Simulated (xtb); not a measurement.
**GFN0-xTB run of C4H7N (SMILES N[C@@H]1[C@H]2C[C@@H]12)**

What is the energy change on altering one bond length of C4H7N at GFN0-xTB? 

Program for the calculation: xtb 6.7.1.

8 further runs of the same task are left out: 8 set aside as unsound or not needed.

## 1. The system as given

C4H7N: 12 atoms, total charge 0, spin state singlet. As SMILES, `N[C@@H]1[C@H]2C[C@@H]12`. The shape is that of a GFN2-xTB optimisation. This is one conformer, not always the lowest.

Bond lengths: N1–C2 1.437 Å, C2–C3 1.498 Å, C3–C4 1.495 Å, C2–C5 1.498 Å, C3–C5 1.487 Å, C4–C5 1.495 Å, N1–H6 1.014 Å, N1–H7 1.014 Å, C2–H8 1.099 Å, C3–H9 1.067 Å, C4–H10 1.082 Å, C4–H11 1.086 Å, C5–H12 1.067 Å. Some angles: N1–C2–C3 117.0°, N1–C2–C5 117.0°, C3–C2–C5 59.5°, C2–C3–C4 96.3°, C2–C3–C5 60.2°, C4–C3–C5 60.2°, C3–C4–C5 59.7°, C2–C5–C3 60.3°, C2–C5–C4 96.3°, C3–C5–C4 60.2°.

## 2. Energy and forces at GFN0-xTB

Input file mol.xyz:

```xyz
12
C4H7N
N     -1.777070    -0.411720     0.553040
C     -0.344920    -0.403580     0.439390
C      0.304260     0.907630     0.116010
C      1.561410     0.332440    -0.452420
C      0.228610    -0.154810    -0.921940
H     -2.148380    -1.330270     0.335490
H     -2.062370    -0.174270     1.496920
H      0.204380    -1.089290     1.099890
H     -0.060910     1.908290     0.184660
H      2.137570     0.950400    -1.128310
H      2.169650    -0.317560     0.168790
H     -0.212220    -0.217270    -1.891530
```

Started as:

```console
$ xtb --gfn0 --chrg 0 --grad -- mol.xyz > run.log 2> xtb.err
```

Log:

```text
* xtb version 6.7.1
[...]
[WARNING] Please study the warnings concerning your input carefully
-1- prog_main_parseArguments: The use of '--gfn0' is discouraged, please use '--gfn 0' next time
########################################################################
[...]
          :  # basis functions                  34          :
[...]
          :  # electrons                        28          :
[...]
 Zeroth order Hamiltonian       ...        0 min,  0.000 sec ( 15.561%)
[...]
         ::                     SUMMARY                     ::
         :::::::::::::::::::::::::::::::::::::::::::::::::::::
         :: total energy             -15.167749262151 Eh    ::
         :: gradient norm              0.026957296866 Eh/a0 ::
         :: HOMO-LUMO gap              6.703408840886 eV    ::
         ::.................................................::
         :: H0 energy                -15.314669547857 Eh    ::
         :: repulsion energy           0.234889106722 Eh    ::
         :: electrostat energy        -0.072682265874 Eh    ::
         :: -> Gsolv                   0.000000000000 Eh    ::
         ::    -> Gsasa                0.000000000000 Eh    ::
         ::    -> Gshift               0.000000000000 Eh    ::
         :: dispersion energy         -0.002777843714 Eh    ::
         :: short-range corr.         -0.012508711429 Eh    ::
         :: add. restraining           0.000000000000 Eh    ::
         :: total charge               0.000000000000 e     ::
         :::::::::::::::::::::::::::::::::::::::::::::::::::::
[...]
        14        2.0000           -0.4221767             -11.4880 (HOMO)
        15                         -0.1758309              -4.7846 (LUMO)
[...]
     #   Z          covCN         q      C6AA      α(0)
     1   7 N        2.630    -1.143    58.564    11.457
     2   6 C        3.895     0.347    17.367     5.998
     3   6 C        3.860    -0.059    24.184     7.080
     4   6 C        3.914    -0.229    27.970     7.611
     5   6 C        3.860    -0.060    24.210     7.084
     6   1 H        0.860     0.379     0.519     1.129
     7   1 H        0.860     0.379     0.519     1.129
     8   1 H        0.923     0.001     3.048     2.730
     9   1 H        0.927     0.094     1.841     2.122
    10   1 H        0.925     0.105     1.740     2.063
    11   1 H        0.925     0.094     1.845     2.124
    12   1 H        0.927     0.094     1.842     2.122
[...]
     #   Z sym  total        # sym  WBO       # sym  WBO       # sym  WBO
 ---------------------------------------------------------------------------
     1   7 N    2.978 --     2 C    0.990     7 H    0.972     6 H    0.972
     2   6 C    3.928 --     1 N    0.990     5 C    0.975     3 C    0.975
                             8 H    0.962
     3   6 C    3.883 --     4 C    0.987     9 H    0.977     2 C    0.975
                             5 C    0.910
     4   6 C    3.955 --     3 C    0.987     5 C    0.987    10 H    0.978
                            11 H    0.973
     5   6 C    3.883 --     4 C    0.987    12 H    0.977     2 C    0.975
                             3 C    0.910
     6   1 H    0.983 --     1 N    0.972
     7   1 H    0.983 --     1 N    0.972
     8   1 H    0.981 --     2 C    0.962
     9   1 H    0.988 --     3 C    0.977
[...]
          | TOTAL ENERGY              -15.167749262151 Eh   |
          | GRADIENT NORM               0.026957296866 Eh/α |
          | HOMO-LUMO GAP               6.703408840886 eV   |
           -------------------------------------------------
[...]
```

Standard error:

```text
normal termination of xtb
```

Run time: 0.025 s. Hardware: 1 thread of AMD EPYC 9R45 (Zen 5), shared host.

## 3. The distorted shape at the same level

Input file mol.xyz:

```xyz
12

N     -1.54884    -0.60167    -0.20203
C     -0.11669    -0.59353    -0.31568
C      0.53249     0.71768    -0.63906
C      1.78964     0.14249    -1.20749
C      0.45684    -0.34476    -1.67701
H     -1.92015    -1.52022    -0.41958
H     -2.06237    -0.17427     1.49692
H      0.43261    -1.27924     0.34482
H      0.16732     1.71834    -0.57041
H      2.36580     0.76045    -1.88338
H      2.39788    -0.50751    -0.58628
H      0.01601    -0.40722    -2.64660
```

Started as:

```console
$ xtb mol.xyz --chrg 0 --gfn 0 --grad > run.log 2> xtb.err
```

Log:

```text
* xtb version 6.7.1
[...]
          :  # basis functions                  34          :
[...]
          :  # electrons                        28          :
[...]
 Zeroth order Hamiltonian       ...        0 min,  0.000 sec ( 14.912%)
[...]
         ::                     SUMMARY                     ::
         :::::::::::::::::::::::::::::::::::::::::::::::::::::
         :: total energy             -15.062823136862 Eh    ::
         :: gradient norm              0.081339825750 Eh/a0 ::
         :: HOMO-LUMO gap              1.358974811110 eV    ::
         ::.................................................::
         :: H0 energy                -15.181496684703 Eh    ::
         :: repulsion energy           0.214735419240 Eh    ::
         :: electrostat energy        -0.080244015863 Eh    ::
         :: -> Gsolv                   0.000000000000 Eh    ::
         ::    -> Gsasa                0.000000000000 Eh    ::
         ::    -> Gshift               0.000000000000 Eh    ::
         :: dispersion energy         -0.002921415459 Eh    ::
         :: short-range corr.         -0.012896440076 Eh    ::
         :: add. restraining           0.000000000000 Eh    ::
         :: total charge              -0.000000000000 e     ::
         :::::::::::::::::::::::::::::::::::::::::::::::::::::
[...]
        14        2.0000           -0.4221672             -11.4878 (HOMO)
        15                         -0.3722258             -10.1288 (LUMO)
[...]
     #   Z          covCN         q      C6AA      α(0)
     1   7 N        1.770    -1.032    57.105    11.230
     2   6 C        3.895     0.422    16.385     5.826
     3   6 C        3.860    -0.060    24.197     7.082
     4   6 C        3.914    -0.224    27.849     7.594
     5   6 C        3.860    -0.094    24.908     7.186
     6   1 H        0.860     0.419     0.446     1.046
     7   1 H        0.000     0.155     3.381     3.362
     8   1 H        0.923    -0.005     3.148     2.775
     9   1 H        0.927     0.106     1.730     2.057
    10   1 H        0.925     0.111     1.690     2.033
    11   1 H        0.925     0.097     1.812     2.105
    12   1 H        0.927     0.105     1.743     2.064
[...]
     #   Z sym  total        # sym  WBO       # sym  WBO       # sym  WBO
 ---------------------------------------------------------------------------
     1   7 N    2.973 --     2 C    1.055     6 H    0.981     7 H    0.879
     2   6 C    3.929 --     1 N    1.055     8 H    0.960     3 C    0.960
                             5 C    0.911
     3   6 C    3.884 --     4 C    0.988     9 H    0.975     2 C    0.960
                             5 C    0.917
     4   6 C    3.955 --     3 C    0.988     5 C    0.980    10 H    0.977
                            11 H    0.973
     5   6 C    3.884 --     4 C    0.980    12 H    0.976     3 C    0.917
                             2 C    0.911
     6   1 H    0.995 --     1 N    0.981
     7   1 H    0.992 --     1 N    0.879
     8   1 H    0.985 --     2 C    0.960
     9   1 H    0.988 --     3 C    0.975
[...]
          | TOTAL ENERGY              -15.062823136862 Eh   |
          | GRADIENT NORM               0.081339825750 Eh/α |
          | HOMO-LUMO GAP               1.358974811110 eV   |
           -------------------------------------------------
[...]
```

Standard error:

```text
normal termination of xtb
```

Wall time 0.025 s (1 thread of AMD EPYC 9R45 (Zen 5), shared host).

## 4. Results

At GFN0-xTB:

| quantity | value |
| --- | --- |
| first shape: total energy | -15.16775 Eh |
| first shape: dipole moment | 1.19 D |
| first shape: HOMO energy | -11.49 eV |
| first shape: LUMO energy | -4.78 eV |
| first shape: HOMO–LUMO gap | 6.70 eV |
| first shape: dispersion energy | -7.29 kJ/mol |
| first shape: largest force on an atom | 0.756 eV/Å |
| first shape: mean polarisability (D4 model) | 52.6 bohr³ |
| distorted shape: total energy | -15.06282 Eh |
| distorted shape: dipole moment | 2.30 D |
| distorted shape: HOMO energy | -11.49 eV |
| distorted shape: LUMO energy | -10.13 eV |
| distorted shape: HOMO–LUMO gap | 1.36 eV |
| distorted shape: dispersion energy | -7.67 kJ/mol |
| distorted shape: largest force on an atom | 3.191 eV/Å |
| distorted shape: mean polarisability (D4 model) | 54.4 bohr³ |
| energy change with the N1–H7 bond stretched from 1.014 to 1.826 Å | 2.855 eV |

In words: With the N1–H7 bond stretched from 1.014 to 1.826 Å the energy rises by 2.86 eV (275 kJ/mol). The first shape isn't relaxed at this level, so the change isn't measured from a minimum. The largest force (first shape) is 0.76 eV/Å: the shape isn't a stationary point for this species at this level.
